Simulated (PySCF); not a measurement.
Lewis adducts of Ga(H)3. All species are isolated molecules in the gas phase. One relaxed conformer stands for each flexible species; it need not be the lowest. Strings in code marks are SMILES.

The numbers are results of PBE0-D3(BJ)/def2-TZVP // PBE0-D3(BJ)/def2-SVP (PySCF), not measurements. All candidates: neutral, multiplicity 1. Excitations are Tamm–Dancoff values on a coarser integration grid. The basis has no diffuse functions, so Rydberg states are missing or too high.

| Quantity | Value |
|---|---|
| T1 excitation (TDA) | 5.86 eV |
| S1 excitation (TDA) | 6.29 eV |
| HOMO–LUMO gap | 7.42 eV |

### Question
Identify which member has these values.
(A) [Ga(H)3(H2S)]
(B) [Ga(H)3(CH3OH)]
(C) `c1ccncc1`
(D) `CSC`

### Answer
A, [Ga(H)3(H2S)]. The others give `c1ccncc1`: 4.14 eV, 4.90 eV, 6.57 eV; [Ga(H)3(CH3OH)]: 5.68 eV, 6.04 eV, 7.32 eV; `CSC`: 4.93 eV, 5.52 eV, 7.24 eV
